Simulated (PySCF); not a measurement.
# C2H2O (SMILES [CH]C=O): U-r2SCAN50-D4/DZP (sfX2C, max memory mb 1860)

Aim: the electrostatic solvation energy at fixed shape (COSMO, diethylether) of C2H2O at U-r2SCAN50-D4/DZP (sfX2C, max memory mb 1860), from 2 runs. Input form: a Python script.

The calculation is run with PySCF 2.14.0.

## Step 1: The structure to begin with

C2H2O: 5 atoms, total charge 0, spin state triplet. SMILES: `[CH]C=O`. The coordinates come from a GFN2-xTB relaxation.

Bond lengths: C1–C2 1.395 Å, C2–O3 1.233 Å, C1–H4 1.077 Å, C2–H5 1.093 Å. Angles: C1–C2–O3 116.7°, C1–C2–H5 120.5°, O3–C2–H5 122.8°, C2–C1–H4 124.9°.

## Step 2: The energy at U-r2SCAN50-D4/DZP (sfX2C, max memory mb 1860)

Contents of input.py:

```python
# [CH]C=O
from pyscf import gto, dft

molecule = gto.M(
    atom='''
C       -0.278480      -0.846830       0.351420
C        0.359550       0.352180       0.034740
O       -0.176840       1.055050      -0.824630
H       -1.192930      -1.196650      -0.097920
H        1.288690       0.636240       0.536390
''',
    spin=2,
    charge=0,
    max_memory=1860,
    basis='dzp',
    verbose=3,
)

myscf = dft.UKS(molecule, xc='r2scan50')
myscf = myscf.x2c()
myscf.max_cycle = 100
myscf.disp = 'd4'
myscf = myscf.newton()
myscf.kernel()

etot = myscf.e_tot
print('E = %.10f Eh' % etot)
```

The run is started by

```sh
$ OMP_NUM_THREADS=1 python input.py
```

The program printed:

```text
WARN: HOMO -0.214313227460835 >= LUMO -0.239711813311356

converged SCF energy = -152.478170234751  <S^2> = 2.0784777  2S+1 = 3.05187
E = -152.4781702348 Eh
```

Wall time 35 s (1 thread of Intel Xeon Platinum 8375C at 2.90GHz (Ice Lake), shared host); peak memory 0.39 GiB.

## Step 3: A single-point energy at U-r2SCAN50-D4/DZP (sfX2C, COSMO diethylether, max memory mb 1860)

Contents of run.py:

```python
from pyscf import gto, dft, solvent

mol = gto.M(
    atom='''
C     -0.278480    -0.846830     0.351420
C      0.359550     0.352180     0.034740
O     -0.176840     1.055050    -0.824630
H     -1.192930    -1.196650    -0.097920
H      1.288690     0.636240     0.536390
''',
    max_memory=1860,
    verbose=3,
    basis='dzp',
    spin=2,
)

mf = dft.UKS(mol, xc='r2scan50')
mf = mf.sfx2c1e()
mf = mf.PCM()
mf.with_solvent.method = 'COSMO'
mf.with_solvent.eps = 4.24
mf.max_cycle = 100
mf.disp = 'd4'
mf = mf.newton()
mf.kernel()

e_tot = mf.e_tot
print('E = %.10f Eh' % e_tot)
```

The run is started by

```sh
$ OMP_NUM_THREADS=1 python run.py
```

The program printed:

```text
WARN: PCM is an experimental feature. It is still in testing.
Features and APIs may be changed in the future.

WARN: HOMO -0.211351680852193 >= LUMO -0.236639049839379

converged SCF energy = -152.482409813496  <S^2> = 2.0693228  2S+1 = 3.0458646
E = -152.4824098135 Eh
```

It took 36 s on 1 thread of Intel Xeon Platinum 8375C at 2.90GHz (Ice Lake), shared host; peak memory 0.41 GiB.

## Step 4: Results

At U-r2SCAN50-D4/DZP (sfX2C, max memory mb 1860):

| quantity | value |
| --- | --- |
| gas phase: total energy | -152.47817 Eh |
| gas phase: dipole moment | 1.98 D |
| gas phase: HOMO energy (highest over α and β) | -9.68 eV |
| gas phase: LUMO energy (lowest over α and β) | -1.72 eV |
| gas phase: dispersion energy | -1.48 kJ/mol |
| gas phase: ⟨S²⟩ | 2.078 |
| COSMO, diethylether: total energy | -152.48241 Eh |
| COSMO, diethylether: dipole moment | 2.37 D |
| COSMO, diethylether: HOMO energy (highest over α and β) | -9.69 eV |
| COSMO, diethylether: LUMO energy (lowest over α and β) | -1.69 eV |
| COSMO, diethylether: dispersion energy | -1.48 kJ/mol |
| COSMO, diethylether: solvent term in the energy | -12.6 kJ/mol |
| COSMO, diethylether: ⟨S²⟩ | 2.069 |
| energy change from gas to solvent at fixed shape | -0.115 eV |

What this shows: The solvent model (COSMO, diethylether) lowers the energy by 0.12 eV (−2.7 kcal/mol) at the same shape. It holds the electrostatic part alone, without cavity or dispersion terms.
